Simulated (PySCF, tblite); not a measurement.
# C₂H₃N: diradical character, part 3 of 4

tblite 0.8.0 and PySCF 2.14.0. Atoms count from 0. Earlier steps stand in the parts before.

## 13. Diradical character: CASSCF and SC-NEVPT2/def2-TZVP (2,2), geometry of multiplicity 1

The job: settings as JSON, then the geometry in Å.

```
{"job": {"kind": "cas", "basis": "def2-TZVP", "active": "magnetic"}, "charge": 0, "high_spin_multiplicity": 3}
C      1.448708    -1.079557    -0.153468
C      0.642315     0.066107    -0.038696
N     -0.699318     0.002609     0.030259
H      1.042479     1.096403     0.002309
H     -1.282465     0.827716     0.114916
H     -1.145475    -0.909300     0.001531
```

With the program's defaults for keys left out, this is: CASSCF and SC-NEVPT2/def2-TZVP spin states, gas phase.

The log of the run:

```text
start orbitals: natural orbitals of the high-spin HF determinant (converged)
active space: 2 electrons in 2 orbitals, 10 closed; orbitals optimised for multiplicities 3 1
macro   0  E = -131.8063724051  dE =  0.000e+00  |g| = 2.894e-01
macro   1  E = -131.8144483772  dE = -8.076e-03  |g| = 1.876e-01
macro   2  E = -131.8171193807  dE = -2.671e-03  |g| = 3.748e-02
macro   3  E = -131.8174812219  dE = -3.618e-04  |g| = 1.438e-02
macro   4  E = -131.8175435973  dE = -6.238e-05  |g| = 7.729e-03
macro   5  E = -131.8175527914  dE = -9.194e-06  |g| = 3.193e-03
macro   6  E = -131.8175545963  dE = -1.805e-06  |g| = 1.116e-03
macro   7  E = -131.8175547784  dE = -1.822e-07  |g| = 3.030e-04
macro   8  E = -131.8175547940  dE = -1.553e-08  |g| = 9.628e-05
CASSCF converged, mean energy = -131.8175547940
2S+1 = 3  root 0  E(CAS) = -131.81512707  E(NEVPT2) = -132.27989043  occupations 1.000 1.000
2S+1 = 1  root 0  E(CAS) = -131.81998252  E(NEVPT2) = -132.30116080  occupations 1.977 0.023
2S+1 = 1  root 1  E(CAS) = -131.78082357  E(NEVPT2) = -132.25538989  occupations 1.000 1.000
2S+1 = 1  root 2  E(CAS) = -131.65826609  E(NEVPT2) = -132.15551835  occupations 1.977 0.023
D(spin-spin) = 0.3766 cm-1, E/D = 0.012
D(spin-orbit) = -0.0185 cm-1, D(total) = 0.3587 cm-1, E/D = 0.012
```

Run time: 2.3 s. Hardware: 1 thread of Arm Neoverse V1, shared host; peak memory 0.4 GiB.

From this job:

```
                   quantity           value
low less high spin (NEVPT2)  -13.3 kcal/mol
         diradical index y0            0.02
               zero-field D      0.359 cm⁻¹
```

## 14. Diradical character: CASSCF and SC-NEVPT2/def2-TZVP (4,4), geometry of multiplicity 1

The job: settings as JSON, then the geometry in Å.

```
{"job": {"kind": "cas", "basis": "def2-TZVP", "active": "natural", "max": 6, "thr": 0.006, "orbitals": "low"}, "charge": 0, "high_spin_multiplicity": 3}
C      1.448708    -1.079557    -0.153468
C      0.642315     0.066107    -0.038696
N     -0.699318     0.002609     0.030259
H      1.042479     1.096403     0.002309
H     -1.282465     0.827716     0.114916
H     -1.145475    -0.909300     0.001531
```

Method: CASSCF and SC-NEVPT2/def2-TZVP spin states, gas phase.

The log of the run:

```text
start orbitals: natural orbitals of the high-spin HF determinant (converged)
active space: 4 electrons in 4 orbitals, 9 closed; orbitals optimised for multiplicities 1
macro   0  E = -131.8160485108  dE =  0.000e+00  |g| = 4.515e-01
macro   1  E = -131.8353381564  dE = -1.929e-02  |g| = 1.661e-01
macro   2  E = -131.8405145928  dE = -5.176e-03  |g| = 5.313e-02
macro   3  E = -131.8294122562  step rejected
macro   4  E = -131.8450629676  dE = -4.548e-03  |g| = 1.096e-01
macro   5  E = -131.8363792727  step rejected
macro   6  E = -131.8468422384  dE = -1.779e-03  |g| = 1.482e-01
macro   7  E = -131.8487791976  dE = -1.937e-03  |g| = 1.174e-01
macro   8  E = -131.8496727030  dE = -8.935e-04  |g| = 5.502e-02
macro   9  E = -131.8498076161  dE = -1.349e-04  |g| = 3.127e-02
macro  10  E = -131.8500070771  dE = -1.995e-04  |g| = 1.431e-02
macro  11  E = -131.8500121086  dE = -5.032e-06  |g| = 1.117e-02
...
macro  54  E = -131.8776387729  dE = -5.811e-04  |g| = 2.977e-02
macro  55  E = -131.8780955414  dE = -4.568e-04  |g| = 1.143e-02
macro  56  E = -131.8782555910  dE = -1.600e-04  |g| = 6.902e-03
macro  57  E = -131.8782738928  dE = -1.830e-05  |g| = 4.495e-03
macro  58  E = -131.8782809268  dE = -7.034e-06  |g| = 2.029e-03
macro  59  E = -131.8782826651  dE = -1.738e-06  |g| = 1.239e-03
macro  60  E = -131.8782834881  dE = -8.230e-07  |g| = 9.367e-04
macro  61  E = -131.8782838241  dE = -3.360e-07  |g| = 6.657e-04
macro  62  E = -131.8782840080  dE = -1.838e-07  |g| = 3.556e-04
macro  63  E = -131.8782840828  dE = -7.485e-08  |g| = 2.259e-04
CASSCF converged, mean energy = -131.8782840828
2S+1 = 3  root 0  E(CAS) = -131.66133591  E(NEVPT2) = -132.12155981  occupations 1.983 1.004 0.996 0.017
2S+1 = 3  root 1  E(CAS) = -131.36307708  E(NEVPT2) = -131.90740737  occupations 1.947 1.036 0.964 0.053
2S+1 = 1  root 0  E(CAS) = -131.87828408  E(NEVPT2) = -132.29507233  occupations 1.978 1.928 0.072 0.022
2S+1 = 1  root 1  E(CAS) = -131.44241298  E(NEVPT2) = -131.98962137  occupations 1.941 1.201 0.801 0.057
2S+1 = 1  root 2  E(CAS) = -131.30692302  E(NEVPT2) = -131.89563330  occupations 1.996 1.002 0.998 0.004
D(spin-spin) = -0.5340 cm-1, E/D = 0.072
D(spin-orbit) = -0.0001 cm-1, D(total) = -0.5340 cm-1, E/D = 0.072
```

Wall time 3 s (1 thread of Arm Neoverse V1, shared host); peak memory 0.4 GiB.

J and the spin gap of this run are not to be taken as properties: the orbitals were optimised for multiplicity 1 alone, so the other state lies too high.

## 15. Diradical character: HF/def2-TZVP, geometry of multiplicity 1

The job: settings as JSON, then the geometry in Å.

```
{"job": {"kind": "bs", "xc": "HF", "basis": "def2-TZVP", "rks": true, "grid": 1}, "charge": 0, "high_spin_multiplicity": 3}
C      1.448708    -1.079557    -0.153468
C      0.642315     0.066107    -0.038696
N     -0.699318     0.002609     0.030259
H      1.042479     1.096403     0.002309
H     -1.282465     0.827716     0.114916
H     -1.145475    -0.909300     0.001531
```

With the program's defaults for keys left out, this is: HF/def2-TZVP high-spin, broken-symmetry and restricted single points, gas phase.

The log of the run:

```text
high-spin state, multiplicity 3
final grid: 49528 points
cycle   1  E = -131.7549050159  dE =  3.019e-01  |g| = 2.807e-01  |ddm| = 1.356e+00
cycle   2  E = -131.8130547499  dE = -5.815e-02  |g| = 1.354e-01  |ddm| = 3.952e-01
cycle   3  E = -131.8237546759  dE = -1.070e-02  |g| = 4.974e-02  |ddm| = 1.434e-01
cycle   4  E = -131.8265737365  dE = -2.819e-03  |g| = 1.572e-02  |ddm| = 9.633e-02
cycle   5  E = -131.8270061957  dE = -4.325e-04  |g| = 7.355e-03  |ddm| = 4.891e-02
cycle   6  E = -131.8271154889  dE = -1.093e-04  |g| = 4.421e-03  |ddm| = 2.191e-02
cycle   7  E = -131.8271640702  dE = -4.858e-05  |g| = 2.347e-03  |ddm| = 1.398e-02
cycle   8  E = -131.8271851840  dE = -2.111e-05  |g| = 1.313e-03  |ddm| = 7.865e-03
cycle   9  E = -131.8271936815  dE = -8.498e-06  |g| = 6.422e-04  |ddm| = 5.644e-03
cycle  10  E = -131.8271952890  dE = -1.607e-06  |g| = 2.718e-04  |ddm| = 2.587e-03
cycle  11  E = -131.8271955118  dE = -2.228e-07  |g| = 9.510e-05  |ddm| = 1.047e-03
cycle  12  E = -131.8271955318  dE = -1.999e-08  |g| = 3.455e-05  |ddm| = 3.465e-04
cycle  13  E = -131.8271955344  dE = -2.588e-09  |g| = 1.725e-05  |ddm| = 9.911e-05
converged SCF energy = -131.8271955344

broken-symmetry state, M_S = 0, start: spins of the second site flipped
final grid: 22896 points
cycle   1  E = -131.8140056325  dE = -9.377e-03  |g| = 3.931e-02  |ddm| = 1.318e-01
cycle   2  E = -131.8154041459  dE = -1.399e-03  |g| = 1.719e-02  |ddm| = 6.212e-02
cycle   3  E = -131.8158823622  dE = -4.782e-04  |g| = 8.605e-03  |ddm| = 4.347e-02
cycle   4  E = -131.8159924226  dE = -1.101e-04  |g| = 5.421e-03  |ddm| = 1.276e-02
cycle   5  E = -131.8161064788  dE = -1.141e-04  |g| = 2.299e-03  |ddm| = 1.996e-02
cycle   6  E = -131.8161285733  dE = -2.209e-05  |g| = 1.141e-03  |ddm| = 9.246e-03
cycle   7  E = -131.8161336164  dE = -5.043e-06  |g| = 3.706e-04  |ddm| = 5.935e-03
cycle   8  E = -131.8161340242  dE = -4.079e-07  |g| = 2.113e-04  |ddm| = 1.115e-03
cycle   9  E = -131.8161341595  dE = -1.352e-07  |g| = 1.132e-04  |ddm| = 6.857e-04
cycle  10  E = -131.8161342137  dE = -5.420e-08  |g| = 9.194e-05  |ddm| = 3.234e-04
cycle  11  E = -131.8161342666  dE = -5.289e-08  |g| = 8.861e-05  |ddm| = 2.611e-04
cycle  12  E = -131.8161342850  dE = -1.842e-08  |g| = 8.912e-05  |ddm| = 8.546e-05
cycle  13  E = -131.8161342175  dE =  6.754e-08  |g| = 8.624e-05  |ddm| = 3.170e-04
cycle  14  E = -131.8161340257  dE =  1.917e-07  |g| = 7.691e-05  |ddm| = 1.014e-03
cycle  15  E = -131.8161338310  dE =  1.947e-07  |g| = 5.892e-05  |ddm| = 1.357e-03
cycle  16  E = -131.8161336545  dE =  1.765e-07  |g| = 3.025e-05  |ddm| = 2.239e-03
cycle  17  E = -131.8161336361  dE =  1.840e-08  |g| = 1.381e-05  |ddm| = 7.442e-04
cycle  18  E = -131.8161336340  dE =  2.129e-09  |g| = 9.536e-06  |ddm| = 2.786e-04
converged SCF energy = -131.8161336340

<S^2> high spin = 2.0261, broken symmetry = 1.0227
E(HS) - E(BS) = -2427.81 cm-1
J_noodleman = 2427.81 cm-1
J_unprojected = 1213.90 cm-1
J_yamaguchi = 2419.54 cm-1

restricted closed-shell singlet
final grid: 22896 points
cycle   1  E = -131.8102155939  dE = -1.799e-02  |g| = 2.096e-01  |ddm| = 4.409e-01
cycle   2  E = -131.8160612308  dE = -5.846e-03  |g| = 1.378e-01  |ddm| = 2.166e-01
cycle   3  E = -131.8206830712  dE = -4.622e-03  |g| = 8.831e-03  |ddm| = 8.718e-02
cycle   4  E = -131.8207375355  dE = -5.446e-05  |g| = 4.508e-03  |ddm| = 1.326e-02
cycle   5  E = -131.8207524631  dE = -1.493e-05  |g| = 1.470e-03  |ddm| = 9.047e-03
cycle   6  E = -131.8207545179  dE = -2.055e-06  |g| = 6.164e-04  |ddm| = 3.903e-03
cycle   7  E = -131.8207549018  dE = -3.839e-07  |g| = 2.274e-04  |ddm| = 1.808e-03
cycle   8  E = -131.8207549672  dE = -6.534e-08  |g| = 8.334e-05  |ddm| = 6.155e-04
cycle   9  E = -131.8207549806  dE = -1.345e-08  |g| = 4.418e-05  |ddm| = 2.143e-04
cycle  10  E = -131.8207549854  dE = -4.767e-09  |g| = 2.705e-05  |ddm| = 1.251e-04
converged SCF energy = -131.8207549854
```

It took 1.7 s on 1 thread of Arm Neoverse V1, shared host; peak memory 0.4 GiB.

J and the spin gap of this run are not to be taken as properties: a closed-shell solution lies below the broken-symmetry one.

From this job:

```
                   quantity         value
closed shell less high spin  4.0 kcal/mol
```

## 16. Diradical character: LC-wPBE/def2-TZVP, geometry of multiplicity 1

The job: settings as JSON, then the geometry in Å.

```
{"job": {"kind": "bs", "xc": "LC-wPBE", "basis": "def2-TZVP", "rks": true, "grid": 1}, "charge": 0, "high_spin_multiplicity": 3}
C      1.448708    -1.079557    -0.153468
C      0.642315     0.066107    -0.038696
N     -0.699318     0.002609     0.030259
H      1.042479     1.096403     0.002309
H     -1.282465     0.827716     0.114916
H     -1.145475    -0.909300     0.001531
```

Method: LC-wPBE/def2-TZVP high-spin, broken-symmetry and restricted single points, gas phase.

The log of the run:

```text
high-spin state, multiplicity 3
final grid: 22896 points
cycle   1  E = -132.5309241951  dE = -1.638e-02  |g| = 4.352e-02  |ddm| = 1.707e-01
cycle   2  E = -132.5318464537  dE = -9.223e-04  |g| = 2.437e-02  |ddm| = 6.352e-02
cycle   3  E = -132.5321420954  dE = -2.956e-04  |g| = 6.685e-03  |ddm| = 1.944e-02
cycle   4  E = -132.5321906160  dE = -4.852e-05  |g| = 2.974e-03  |ddm| = 1.484e-02
cycle   5  E = -132.5322001363  dE = -9.520e-06  |g| = 1.022e-03  |ddm| = 7.328e-03
cycle   6  E = -132.5322025366  dE = -2.400e-06  |g| = 7.768e-04  |ddm| = 3.502e-03
cycle   7  E = -132.5322034153  dE = -8.787e-07  |g| = 2.923e-04  |ddm| = 1.742e-03
cycle   8  E = -132.5322037874  dE = -3.721e-07  |g| = 1.135e-04  |ddm| = 9.944e-04
cycle   9  E = -132.5322038228  dE = -3.541e-08  |g| = 3.501e-05  |ddm| = 3.320e-04
cycle  10  E = -132.5322038259  dE = -3.109e-09  |g| = 1.147e-05  |ddm| = 1.187e-04
converged SCF energy = -132.5322038259

broken-symmetry state, M_S = 0, start: spins of the second site flipped
final grid: 22896 points
cycle   1  E = -132.5232240873  dE = -4.286e-03  |g| = 2.303e-02  |ddm| = 1.070e-01
cycle   2  E = -132.5237189787  dE = -4.949e-04  |g| = 9.162e-03  |ddm| = 4.612e-02
cycle   3  E = -132.5238128404  dE = -9.386e-05  |g| = 6.834e-03  |ddm| = 2.395e-02
cycle   4  E = -132.5238478479  dE = -3.501e-05  |g| = 1.935e-03  |ddm| = 9.665e-03
cycle   5  E = -132.5238558142  dE = -7.966e-06  |g| = 1.111e-03  |ddm| = 4.481e-03
cycle   6  E = -132.5238596395  dE = -3.825e-06  |g| = 5.144e-04  |ddm| = 3.426e-03
cycle   7  E = -132.5238603659  dE = -7.264e-07  |g| = 2.828e-04  |ddm| = 1.236e-03
cycle   8  E = -132.5238609123  dE = -5.464e-07  |g| = 2.522e-04  |ddm| = 1.041e-03
cycle   9  E = -132.5238610706  dE = -1.582e-07  |g| = 2.580e-04  |ddm| = 2.534e-04
cycle  10  E = -132.5238597219  dE =  1.349e-06  |g| = 1.867e-04  |ddm| = 2.547e-03
cycle  11  E = -132.5238587632  dE =  9.587e-07  |g| = 8.765e-05  |ddm| = 3.411e-03
cycle  12  E = -132.5238586587  dE =  1.044e-07  |g| = 3.863e-05  |ddm| = 1.506e-03
cycle  13  E = -132.5238586743  dE = -1.556e-08  |g| = 1.878e-05  |ddm| = 2.950e-04
cycle  14  E = -132.5238586752  dE = -9.572e-10  |g| = 1.181e-05  |ddm| = 7.703e-05
converged SCF energy = -132.5238586752

<S^2> high spin = 2.0114, broken symmetry = 1.0101
E(HS) - E(BS) = -1831.55 cm-1
J_noodleman = 1831.55 cm-1
J_unprojected = 915.77 cm-1
J_yamaguchi = 1829.09 cm-1

restricted closed-shell singlet
final grid: 22896 points
cycle   1  E = -132.5124584207  dE =  6.907e-04  |g| = 3.545e-01  |ddm| = 5.127e-01
cycle   2  E = -132.5067367306  dE =  5.722e-03  |g| = 3.891e-01  |ddm| = 4.348e-01
cycle   3  E = -132.5414436769  dE = -3.471e-02  |g| = 9.820e-03  |ddm| = 2.303e-01
cycle   4  E = -132.5414775444  dE = -3.387e-05  |g| = 4.456e-03  |ddm| = 1.258e-02
cycle   5  E = -132.5414854397  dE = -7.895e-06  |g| = 1.407e-03  |ddm| = 5.569e-03
cycle   6  E = -132.5414864967  dE = -1.057e-06  |g| = 6.771e-04  |ddm| = 2.178e-03
cycle   7  E = -132.5414868176  dE = -3.209e-07  |g| = 1.934e-04  |ddm| = 1.583e-03
cycle   8  E = -132.5414868328  dE = -1.519e-08  |g| = 7.818e-05  |ddm| = 6.856e-04
cycle   9  E = -132.5414868439  dE = -1.101e-08  |g| = 2.711e-05  |ddm| = 2.632e-04
cycle  10  E = -132.5414868454  dE = -1.505e-09  |g| = 1.074e-05  |ddm| = 9.865e-05
converged SCF energy = -132.5414868454
```

It took 11 s on 1 thread of Arm Neoverse V1, shared host; peak memory 0.4 GiB.

J and the spin gap of this run are not to be taken as properties: a closed-shell solution lies below the broken-symmetry one.

Key values:

```
                   quantity          value
closed shell less high spin  -5.8 kcal/mol
```

## 17. Diradical character: TPSS/def2-TZVP, geometry of multiplicity 1

The job: settings as JSON, then the geometry in Å.

```
{"job": {"kind": "bs", "xc": "TPSS", "basis": "def2-TZVP", "rks": true, "grid": 2}, "charge": 0, "high_spin_multiplicity": 3}
C      1.448708    -1.079557    -0.153468
C      0.642315     0.066107    -0.038696
N     -0.699318     0.002609     0.030259
H      1.042479     1.096403     0.002309
H     -1.282465     0.827716     0.114916
H     -1.145475    -0.909300     0.001531
```

Level: TPSS/def2-TZVP high-spin, broken-symmetry and restricted single points, gas phase.

The log of the run:

```text
high-spin state, multiplicity 3
final grid: 49528 points
cycle   1  E = -132.6511610483  dE = -1.760e-02  |g| = 8.433e-02  |ddm| = 3.256e-01
cycle   2  E = -132.6439453154  dE =  7.216e-03  |g| = 1.442e-01  |ddm| = 2.055e-01
cycle   3  E = -132.6545549718  dE = -1.061e-02  |g| = 2.557e-02  |ddm| = 1.213e-01
cycle   4  E = -132.6547940840  dE = -2.391e-04  |g| = 7.436e-03  |ddm| = 1.682e-02
cycle   5  E = -132.6548126254  dE = -1.854e-05  |g| = 3.871e-03  |ddm| = 1.131e-02
cycle   6  E = -132.6548225181  dE = -9.893e-06  |g| = 6.536e-04  |ddm| = 8.265e-03
cycle   7  E = -132.6548227637  dE = -2.456e-07  |g| = 1.572e-04  |ddm| = 8.708e-04
cycle   8  E = -132.6548227794  dE = -1.576e-08  |g| = 5.226e-05  |ddm| = 2.272e-04
cycle   9  E = -132.6548227811  dE = -1.678e-09  |g| = 1.691e-05  |ddm| = 8.601e-05
converged SCF energy = -132.6548227811

broken-symmetry state, M_S = 0, start: spins of the second site flipped
final grid: 49528 points
cycle   1  E = -132.6243068032  dE =  1.702e-02  |g| = 2.500e-01  |ddm| = 8.708e-01
cycle   2  E = -131.5527676256  dE =  1.072e+00  |g| = 1.289e+00  |ddm| = 1.240e+00
cycle   3  E = -132.6455592653  dE = -1.093e+00  |g| = 1.759e-01  |ddm| = 1.110e+00
cycle   4  E = -132.6595196383  dE = -1.396e-02  |g| = 8.888e-02  |ddm| = 1.641e-01
cycle   5  E = -132.6630462108  dE = -3.527e-03  |g| = 1.143e-02  |ddm| = 4.951e-02
cycle   6  E = -132.6630859024  dE = -3.969e-05  |g| = 4.820e-03  |ddm| = 1.014e-02
cycle   7  E = -132.6631020391  dE = -1.614e-05  |g| = 1.159e-03  |ddm| = 7.411e-03
cycle   8  E = -132.6631043341  dE = -2.295e-06  |g| = 6.332e-04  |ddm| = 3.019e-03
cycle   9  E = -132.6631063716  dE = -2.037e-06  |g| = 7.174e-04  |ddm| = 2.747e-03
cycle  10  E = -132.6631018188  dE =  4.553e-06  |g| = 3.999e-04  |ddm| = 7.776e-03
cycle  11  E = -132.6631007796  dE =  1.039e-06  |g| = 1.904e-04  |ddm| = 4.856e-03
cycle  12  E = -132.6631007676  dE =  1.202e-08  |g| = 9.700e-05  |ddm| = 1.299e-03
cycle  13  E = -132.6631007799  dE = -1.230e-08  |g| = 4.140e-05  |ddm| = 2.895e-04
cycle  14  E = -132.6631007830  dE = -3.114e-09  |g| = 3.277e-05  |ddm| = 1.294e-04
converged SCF energy = -132.6631007830

<S^2> high spin = 2.0083, broken symmetry = 0.0004
E(HS) - E(BS) = 1816.81 cm-1
J_noodleman = -1816.81 cm-1
J_unprojected = -908.41 cm-1
J_yamaguchi = -904.84 cm-1

restricted closed-shell singlet
final grid: 49528 points
cycle   1  E = -131.8234745235  dE =  8.142e-01  |g| = 1.562e+00  |ddm| = 1.679e+00
cycle   2  E = -127.2584301899  dE =  4.565e+00  |g| = 3.650e+00  |ddm| = 5.167e+00
cycle   3  E = -132.4701632381  dE = -5.212e+00  |g| = 8.271e-01  |ddm| = 4.912e+00
cycle   4  E = -132.6404451112  dE = -1.703e-01  |g| = 2.769e-01  |ddm| = 6.470e-01
cycle   5  E = -132.6536561495  dE = -1.321e-02  |g| = 1.959e-01  |ddm| = 3.671e-01
cycle   6  E = -132.6610712008  dE = -7.415e-03  |g| = 8.451e-02  |ddm| = 1.727e-01
cycle   7  E = -132.6629807319  dE = -1.910e-03  |g| = 1.981e-02  |ddm| = 8.986e-02
cycle   8  E = -132.6630980130  dE = -1.173e-04  |g| = 2.739e-03  |ddm| = 2.161e-02
cycle   9  E = -132.6631003106  dE = -2.298e-06  |g| = 1.015e-03  |ddm| = 3.844e-03
cycle  10  E = -132.6631007353  dE = -4.247e-07  |g| = 2.166e-04  |ddm| = 1.522e-03
cycle  11  E = -132.6631007528  dE = -1.745e-08  |g| = 2.456e-05  |ddm| = 3.061e-04
cycle  12  E = -132.6631007530  dE = -1.910e-10  |g| = 4.493e-06  |ddm| = 2.650e-05
converged SCF energy = -132.6631007530
```

Run time: 23 s. Hardware: 1 thread of Arm Neoverse V1, shared host; peak memory 0.4 GiB.

The broken-symmetry state collapsed to a closed shell, so its J has no meaning.

From this job:

```
                   quantity          value
closed shell less high spin  -5.2 kcal/mol
```

[end of part 3 of 4]
